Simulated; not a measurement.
Consider the hydrogenolysis of a C–F bond: `CSC(C)F` + H₂ → `CCSC` + H–F.

Gas-phase electronic energies from the program, PBE0-D4/def2-TZVP geometries. CCSD(T)/CBS adds triple-zeta CCSD(T) − MP2 to the extrapolated MP2 energy (def2 sets, frozen cores). This one scheme is used for every species. DFT in def2-TZVPP. B3LYP here is the variant with VWN-RPA as its local correlation; programs differ in this. One conformer a species, not always the lowest.

| level | ΔE (kJ/mol) | difference from CCSD(T)/CBS |
| --- | --- | --- |
| r2SCAN-D4 | -73.9 | 18.2 |
| ωB97X-V | -77.5 | 14.6 |
| r2SCAN | -74.3 | 17.8 |
| PBE0 | -87.3 | 4.8 |
| B3LYP | -81.9 | 10.2 |
| CCSD(T)/def2-TZVPP | -89.6 | 2.5 |
| SCS-MP2/def2-QZVPP | -93.8 | -1.7 |
| HF/CBS(def2) | -93.4 | -1.3 |
| MP2/CBS(def2) | -97.9 | -5.8 |
| CCSD/CBS(def2) | -95.7 | -3.6 |
| CCSD(T)/CBS | -92.1 | 0 |

Largest T1 diagnostic among the species: 0.011.

From PBE to PBE0 (25 % exact exchange), in def2-TZVPP and without D4, ΔE moves by −8.9 kJ/mol.

CCSD(T)/CBS has its own doubt, a few kJ/mol and more with outer-core shells, so smaller differences from it don't rank the levels.

Wall times of runs on species here (2 to 12 atoms): CCSD(T)/def2-QZVPP single point (2 runs), 0.15 to 0.75 s each on 2 threads; CCSD(T)/def2-TZVPP single point (4 runs), 0.1 s to 2.6 min each on 2 to 4 threads. They ran on Arm Neoverse V2 or Intel Xeon Platinum 8175M (where recorded). Some hosts were shared, so the times are rough. The program was a development build.
